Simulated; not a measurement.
Reactions of `CCOCC#N`.

Computed with an electronic-structure code on PBE0-D4/def2-TZVP structures; ΔE is electronic, products minus reactants. CCSD(T)/CBS is the MP2 limit (def2-TZVPP, def2-QZVPP) plus CCSD(T) − MP2 in def2-TZVPP, frozen cores. This one scheme is used for every species. DFT in def2-TZVPP. Triplets are unrestricted, without spin–orbit coupling. Each species was taken in one conformer, which may not be the lowest.

```tsv
reaction	ωB97X-V (kJ/mol)	B2PLYP (kJ/mol)
`CCOCC#N` + `CCl` → `CCOCCCl` + `C#N`	13	13
`CCOCC#N` + ethylene → `C=CCC#N` + ethanol	-53	-55
`CCOCC#N` → `C=C(C=N)OC`	65	65
`CCOCC#N` + NH₃ → `CCOCN` + `C#N`	25	24
`CCOCC#N` → `COCC#N` + `[CH2]` (triplet)	455	433
`CCOCC#N` + CH₃OH → `COC#N` + `CCOC`	46	44
`CCOCC#N` → `C/C=N/C(C)=O`	-70	-66
`CCOCC#N` → `CCOC#N` + `[CH2]` (triplet)	454	432
`CCOCC#N` → `COCCC#N`	-2	-2
`CCOCC#N` → `O=C1CCCN1`	-159	-137
```

**Question.** Give the CCSD(T)/CBS values in the same order. (Estimate.)

**Answer.** The program gave: 7, -58, 62, 25, 445, 56, -60, 447, -2, -140 kJ/mol.

Largest T1 diagnostic: 0.015, for `C/C=N/C(C)=O`.

Wall times of runs on species here: PBE0-D4/def2-TZVP vibrational analysis (15 runs), 1.9 s to 5.5 min each. They ran on 2 to 4 threads of various AMD EPYC, Arm Neoverse and Intel Xeon processors (where recorded), plus one NVIDIA H100 GPU for one of the runs. Some shared hosts and GPUs; development build.
